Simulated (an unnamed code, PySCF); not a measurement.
Gas-phase reaction in SMILES: COC=O [methyl formate] → [CH]=O + C[O] (the C-O bond at the site shown breaks; other sites are not compared here)
Each molecule is optimised on its own at B3LYP-D3(BJ)/def2-TZVP (unnamed code), one conformer each, not searched for the lowest.
Geometry of the first species:
SMILES: COC=O
```xyz
8

C     -0.9314    -0.0909     0.0015
O     -0.7248    -1.2718    -0.0191
O      0.0010     0.8677     0.0146
H     -1.9259     0.3745     0.0125
C      1.3667     0.4114     0.0025
H      1.9749     1.3108     0.0157
H      1.5676    -0.2028     0.8792
H      1.5619    -0.1729    -0.8956
```

Wanted: bond dissociation energy (enthalpy at 298 K, with B3LYP-D3(BJ) rigid-rotor harmonic-oscillator terms from PySCF), in kcal/mol. Cores are frozen in the correlated levels unless marked. UHF or UKS for open shells. Spin-orbit coupling is left out. No relativistic terms. CBS marks a two-point X^-3 extrapolation of the correlation energy; Hartree-Fock from the larger set. [CCSD(T)-MP2]/basis is that difference in the basis named.

From measured enthalpies of formation at 298 K: 99.6 kcal/mol (COC=O -85.5, ATcT 1.112; [CH]=O 10.0, G2/97 table; C[O] 4.1, G2/97 table). It holds spin-orbit effects, and any other conformers, which the calculations lack, and core correlation, which the frozen-core levels lack. This is an older compilation, not checked against later work.

| level | program | bond dissociation energy (kcal/mol) | error against measurement |
|---|---|---|---|
| HF/cc-pVDZ | unnamed code | 67.0 | -32.6 |
| HF/def2-TZVPD | PySCF | 66.9 | -32.7 |
| RI-HF/cc-pVQZ | unnamed code | 67.1 | -32.5 |
| B3LYP-D3(BJ)/def2-TZVPD | unnamed code + dftd3 | 93.5 | -6.1 |
| PBE0/STO-3G | unnamed code | 98.3 | -1.3 |
| PBE0/def2-SVP | unnamed code | 100.0 | 0.4 |
| TPSSh/def2-TZVPD | PySCF | 91.7 | -7.9 |
| CAM-B3LYP-D4/def2-TZVPD | unnamed code + dftd4 | 96.1 | -3.5 |
| wB97M-V/def2-TZVPD | unnamed code | 98.5 | -1.1 |
| B2GP-PLYP-D3(BJ)/def2-TZVPD | unnamed code + dftd3 | 98.0 | -1.6 |
| B2GP-PLYP/def2-TZVPD | unnamed code | 97.4 | -2.2 |
| B2PLYP-D4/def2-TZVPD | unnamed code + dftd4 | 96.7 | -2.9 |
| MP2/cc-pVDZ | unnamed code | 101.9 | 2.3 |
| MP2/cc-pVTZ | unnamed code | 107.5 | 7.9 |
| CCSD/6-31G* | unnamed code | 94.9 | -4.7 |
| CCSD/aug-cc-pVDZ | unnamed code | 92.0 | -7.6 |
| CCSD/aug-cc-pVTZ | unnamed code | 96.0 | -3.6 |
| CCSD/cc-pwCVTZ | unnamed code | 95.8 | -3.8 |
| CCSD(T)/6-31G | unnamed code | 84.9 | -14.7 |
| CCSD(T)/cc-pVDZ | unnamed code | 94.0 | -5.6 |
| RI-MP2/CBS(aug-cc-pVTZ,aug-cc-pVQZ)+[CCSD(T)-MP2]/aug-cc-pVTZ | unnamed code | 100.9 | 1.3 |
